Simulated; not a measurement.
A run for the program: R-CCSD(T)/def2-SVPD on C2H4 (SMILES C=C) with ghost functions, monomers drawn apart or pushed together.

Input:
```yaml
crystal:
  periodic: [false, false, false]
  atoms:
    - {symbol: C, position_ang: [-0.24410470, 0.54533057, 4.78537388]}
    - {symbol: C, position_ang: [-0.39762580, -0.76322474, 4.64032576]}
    - {symbol: H, position_ang: [0.72086323, 0.98461134, 5.00669390]}
    - {symbol: H, position_ang: [-1.07613312, 1.23110732, 4.68195356]}
    - {symbol: H, position_ang: [-1.36162335, -1.20299682, 4.41544992]}
    - {symbol: H, position_ang: [0.43493136, -1.44889553, 4.74148946]}
basis:
  gaussian:
    orbitals: def2-SVPD
    ghost_atoms:
      - {symbol: Sb, position_ang: [0.61259536, -0.14056545, 0.64658477]}
      - {symbol: H, position_ang: [1.19548628, 0.48732085, -0.84521564]}
      - {symbol: H, position_ang: [1.97672594, 0.46651141, 1.48444945]}
      - {symbol: H, position_ang: [-0.28028033, 1.28752843, 0.95197356]}
magnetization: {spin_polarized: false}
correlation: {method: ccsd_t, electrons: outside_noble_gas}
scf: {lower_state_search: off}
```

It printed:

```
WARN dft: RAYON_NUM_THREADS=1 ignored (pool sized by the plan → 1); use --threads N
Functional definition: HF
these checks for a lower state are left out or cut short: stability, starts, cluster_reference, orbital_swaps, neighbouring_geometries, increment
integrals: 0.24 GiB planned
1128 factors; integrals over basis functions are off by at most 8.8e-4 eV
mean field: 0.24 GiB planned
mean field evaluation 1: about -2120.7326 eV, gradient 2.0e1 eV
mean field evaluation 2: about -2120.7325 eV, gradient 2.0e1 eV
mean field evaluation 4: about -2121.9544 eV, gradient 1.8e0 eV
mean field evaluation 8: about -2121.9662 eV, gradient 1.3e-4 eV
mean field -2121.96615674 eV, -77.9808179398 hartree, gradient 8.2e-7 eV, S^2 0.000000; 0 other end points of the search recorded, 0 dependent functions left out
2 core orbitals not correlated
reference -2121.96615674 eV, -77.9808179398 hartree; 6, 6 occupied and 120, 120 virtual orbitals, 1128 factors
second order -7.79748299 eV of doubles, -0.00000000 eV of singles
coupled cluster: 0.67 GiB planned
cycle   1  -8.28567320 eV  change   -4.9e-1 eV  update   6.2e-2
cycle   2  -8.53841878 eV  change   -2.5e-1 eV  update   2.2e-2
cycle   3  -8.57775247 eV  change   -3.9e-2 eV  update   8.3e-3
cycle   4  -8.57877318 eV  change   -1.0e-3 eV  update   2.5e-3
cycle   5  -8.57876789 eV  change    5.3e-6 eV  update   5.4e-4
cycle   6  -8.57876736 eV  change    5.3e-7 eV  update   1.5e-4
cycle   7  -8.57878857 eV  change   -2.1e-5 eV  update   3.6e-5
cycle   8  -8.57879745 eV  change   -8.9e-6 eV  update   1.1e-5
perturbative correction -0.30584194 eV, -0.0112394839 hartree
Total energy: -2130.85079613 eV, -78.3073224152 hartree
Checks for a lower state left out: stability, starts, cluster_reference, orbital_swaps, neighbouring_geometries, increment
```

Self-consistency was reached.

Cost: around 8 core-seconds (rough).
